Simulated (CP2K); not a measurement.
# SiCl (SMILES [Si]Cl) at U-revPBE-D3(BJ)/TZV2P-MOLOPT-PBE-GTH (core potential)

What is the energy change on altering one bond length of SiCl at U-revPBE-D3(BJ)/TZV2P-MOLOPT-PBE-GTH (core potential)? 

Program for the calculation: CP2K 2026.2.

**1. Starting point**

SiCl has 2 atoms, charge 0, and is taken as a doublet. SMILES: `[Si]Cl`. The shape is that of a PBE0-D4/def2-TZVP optimisation.

Bond lengths: Si1–Cl2 2.067 Å.

**2. A single-point energy at U-revPBE-D3(BJ)/TZV2P-MOLOPT-PBE-GTH (core potential)**

File molecule.inp:

```
&GLOBAL
    PROJECT molecule
    RUN_TYPE ENERGY
    PRINT_LEVEL MEDIUM
&END
&FORCE_EVAL
    METHOD QUICKSTEP
    &DFT
        BASIS_SET_FILE_NAME BASIS_MOLOPT_UZH
        POTENTIAL_FILE_NAME POTENTIAL_UZH
        MULTIPLICITY 2
        SPIN_POLARIZED T
        &QS
            METHOD GPW
            EPS_DEFAULT 1.0E-10
        &END
        &MGRID
            CUTOFF 400
            REL_CUTOFF 50
            NGRIDS 4
        &END
        ! isolated system
        &POISSON
            PERIODIC NONE
            POISSON_SOLVER MULTIPOLE
        &END
        &SCF
            SCF_GUESS ATOMIC
            EPS_SCF 1.0E-05
            MAX_SCF 40
            &OT
                MINIMIZER DIIS
                PRECONDITIONER FULL_ALL
            &END
            &OUTER_SCF
                EPS_SCF 1.0E-05
                MAX_SCF 2
            &END
        &END
        &XC
            &XC_FUNCTIONAL
                &PBE
                    PARAMETRIZATION REVPBE
                &END
            &END
            &VDW_POTENTIAL
                POTENTIAL_TYPE PAIR_POTENTIAL
                &PAIR_POTENTIAL
                    TYPE DFTD3(BJ)
                    PARAMETER_FILE_NAME dftd3.dat
                    REFERENCE_FUNCTIONAL revPBE
                    R_CUTOFF 15
                &END
            &END
        &END
        ! extra output
        &PRINT
            &MOMENTS
                PERIODIC F
                REFERENCE COM
                MAX_MOMENT 1
            &END
            &MO_CUBES
                NLUMO 2
                NHOMO -1
                WRITE_CUBE F
            &END
            &HIRSHFELD OFF
            &END
        &END
    &END
    ! structure
    &SUBSYS
        &CELL
            ABC 8.8 7.6 7.9
            PERIODIC NONE
        &END
        &COORD
            Si     0.881810    -0.293660     0.452120
            Cl    -0.881810     0.293660    -0.452120
        &END
        &TOPOLOGY
            &CENTER_COORDINATES
            &END
        &END
        &KIND Si
            BASIS_SET TZV2P-MOLOPT-PBE-GTH-q4
            POTENTIAL GTH-PBE-q4
        &END
        &KIND Cl
            BASIS_SET TZV2P-MOLOPT-PBE-GTH-q7
            POTENTIAL GTH-PBE-q7
        &END
    &END
&END
```

The run is started by

```console
OMP_NUM_THREADS=1 cp2k.psmp -i molecule.inp -o molecule.out
```

Log:

```text
CP2K| version string:                                       CP2K version 2026.2
[...]
 GLOBAL| Method name                                                        CP2K
[...]
 GLOBAL| Run type                                                         ENERGY
[...]
 DFT| Spin unrestricted (spin-polarized) Kohn-Sham calculation               UKS
 DFT| Multiplicity                                                             2
[...]
 DFT| Charge                                                                   0
[...]
 FUNCTIONAL| PBE:
[...]
 QS| Method:                                                                 GPW
[...]
 QS| Density cutoff [a.u.]:                                                200.0
[...]
 QS| Relative density cutoff [a.u.]:                                        25.0
[...]
                             - Atoms:                                          2
[...]
                             - Spherical basis functions:                     58
[...]
 Number of electrons:                                                          6
[...]
     1 OT DIIS     0.15E+00    2.1     0.13196630       -18.0273752308 -1.80E+01
[...]
    19 OT DIIS     0.15E+00    2.1     0.00000605       -18.8812663840 -2.58E-08
  *** SCF run converged in    19 steps ***
[...]
  Overlap energy of the core charge distribution:               0.00000000059837
  Self energy of the core charge distribution:                -43.96007397967265
  Core Hamiltonian energy:                                      9.79196683751545
  Hartree energy:                                              19.32211713751508
  Exchange-correlation energy:                                 -4.03218881616177
  Dispersion energy:                                           -0.00308756376586
  Total energy:                                               -18.88126638397138
[...]
                     Mulliken Population Analysis
 #  Atom  Element  Kind  Atomic population (alpha,beta) Net charge  Spin moment
       1     Si       1         2.362771     1.414626     0.222603     0.948146
       2     Cl       2         3.637229     3.585374    -0.222603     0.051854
 # Total charge and spin        6.000000     5.000000     0.000000     1.000000
[...]
  Dipole moment [Debye]
    X=  0.5375186E+00 Y= -0.1846289E+00 Z=  0.2832707E+00  Total=      0.6350246
[...]
 HOMO - LUMO gap [eV] :    4.166220
 ENERGY| Total FORCE_EVAL ( QS ) energy [hartree]            -18.881266383971376
[...]
```

Run time: 2.1 min. Hardware: 1 thread of Intel Xeon at 2.70GHz, shared host; peak memory 0.65 GiB.

**3. The distorted shape, same level**

File mol.inp:

```
&FORCE_EVAL
    METHOD QUICKSTEP
    &DFT
        BASIS_SET_FILE_NAME BASIS_MOLOPT_UZH
        POTENTIAL_FILE_NAME POTENTIAL_UZH
        MULTIPLICITY 2
        UKS T
        &QS
            METHOD GPW
            EPS_DEFAULT 1.0E-10
        &END
        &MGRID
            CUTOFF 400
            REL_CUTOFF 50
            NGRIDS 4
        &END
        &POISSON
            PERIODIC NONE
            POISSON_SOLVER MULTIPOLE
        &END
        &SCF
            SCF_GUESS ATOMIC
            EPS_SCF 1.0E-05
            MAX_SCF 40
            &OT
                MINIMIZER DIIS
                PRECONDITIONER FULL_ALL
            &END
            &OUTER_SCF
                EPS_SCF 1.0E-05
                MAX_SCF 2
            &END
        &END
        &XC
            &XC_FUNCTIONAL
                &PBE
                    PARAMETRIZATION REVPBE
                &END
            &END
            &VDW_POTENTIAL
                POTENTIAL_TYPE PAIR_POTENTIAL
                &PAIR_POTENTIAL
                    TYPE DFTD3(BJ)
                    PARAMETER_FILE_NAME dftd3.dat
                    REFERENCE_FUNCTIONAL revPBE
                    R_CUTOFF 15
                &END
            &END
        &END
        &PRINT
            &MOMENTS
                PERIODIC F
                REFERENCE COM
                MAX_MOMENT 1
            &END
            &MO_CUBES
                NLUMO 2
                NHOMO -1
                WRITE_CUBE F
            &END
            &HIRSHFELD OFF
            &END
        &END
    &END
    &SUBSYS
        &CELL
            ABC 10.2 8.1 8.6
            PERIODIC NONE
        &END
        &COORD
            Si     2.292705    -0.763516     1.175512
            Cl    -0.881810     0.293660    -0.452120
        &END
        &TOPOLOGY
            &CENTER_COORDINATES
            &END
        &END
        &KIND Si
            BASIS_SET TZV2P-MOLOPT-PBE-GTH-q4
            POTENTIAL GTH-PBE-q4
        &END
        &KIND Cl
            BASIS_SET TZV2P-MOLOPT-PBE-GTH-q7
            POTENTIAL GTH-PBE-q7
        &END
    &END
&END

&GLOBAL
    PROJECT mol
    RUN_TYPE ENERGY
    PRINT_LEVEL MEDIUM
&END
```

The run is started by

```console
OMP_NUM_THREADS=1 cp2k.psmp -i mol.inp -o mol.out
```

Log:

```text
CP2K| version string:                                       CP2K version 2026.2
[...]
 GLOBAL| Method name                                                        CP2K
[...]
 GLOBAL| Run type                                                         ENERGY
[...]
 DFT| Spin unrestricted (spin-polarized) Kohn-Sham calculation               UKS
 DFT| Multiplicity                                                             2
[...]
 DFT| Charge                                                                   0
[...]
 FUNCTIONAL| PBE:
[...]
 QS| Method:                                                                 GPW
[...]
 QS| Density cutoff [a.u.]:                                                200.0
[...]
 QS| Relative density cutoff [a.u.]:                                        25.0
[...]
                             - Atoms:                                          2
[...]
                             - Spherical basis functions:                     58
[...]
 Number of electrons:                                                          6
[...]
     1 OT DIIS     0.15E+00    2.3     0.13937795       -17.1584543168 -1.72E+01
[...]
    40 OT DIIS     0.15E+00    2.6     0.00000925       -18.7598698968 -7.75E-09
  *** SCF run converged in    40 steps ***
[...]
  Overlap energy of the core charge distribution:               0.00000000000000
  Self energy of the core charge distribution:                -43.96007397967265
  Core Hamiltonian energy:                                      9.59407068322632
  Hartree energy:                                              19.52055439025215
  Exchange-correlation energy:                                 -3.91243450467957
  Dispersion energy:                                           -0.00198648588316
  Total energy:                                               -18.75986989675692
[...]
                     Mulliken Population Analysis
 #  Atom  Element  Kind  Atomic population (alpha,beta) Net charge  Spin moment
       1     Si       1         2.536809     1.075261     0.387930     1.461548
       2     Cl       2         3.463191     3.924739    -0.387930    -0.461548
 # Total charge and spin        6.000000     5.000000    -0.000000     1.000000
[...]
  Dipole moment [Debye]
    X=  0.5688090E+01 Y= -0.1907292E+01 Z=  0.2930314E+01  Total=      6.6767409
[...]
 HOMO - LUMO gap [eV] :    1.189493
 ENERGY| Total FORCE_EVAL ( QS ) energy [hartree]            -18.759869896756921
[...]
```

Wall time 3.5 min (1 thread of Intel Xeon at 2.70GHz, shared host); peak memory 0.81 GiB.

**4. Summary of results**

At U-revPBE-D3(BJ)/TZV2P-MOLOPT-PBE-GTH (core potential):

| quantity | value |
| --- | --- |
| first shape: total energy | -18.88127 Eh |
| first shape: dipole moment | 0.64 D |
| first shape: HOMO energy (highest over α and β) | -3.96 eV |
| first shape: LUMO energy (lowest over α and β) | -3.65 eV |
| first shape: dispersion energy | -8.11 kJ/mol |
| first shape: ⟨S²⟩ | 0.757 |
| distorted shape: total energy | -18.75987 Eh |
| distorted shape: dipole moment | 6.68 D |
| distorted shape: HOMO energy (highest over α and β) | -5.77 eV |
| distorted shape: LUMO energy (lowest over α and β) | -5.64 eV |
| distorted shape: dispersion energy | -5.22 kJ/mol |
| distorted shape: ⟨S²⟩ | 1.028 |
| energy change with the Si1–Cl2 bond stretched from 2.067 to 3.721 Å | 3.303 eV |

What this shows: With the Si1–Cl2 bond stretched from 2.067 to 3.721 Å the energy rises by 3.30 eV (319 kJ/mol). The first shape isn't relaxed at this level, so the change isn't measured from a minimum. ⟨S²⟩ (distorted shape) is 1.03 where a pure doublet has 0.75: the reference is spin-contaminated.
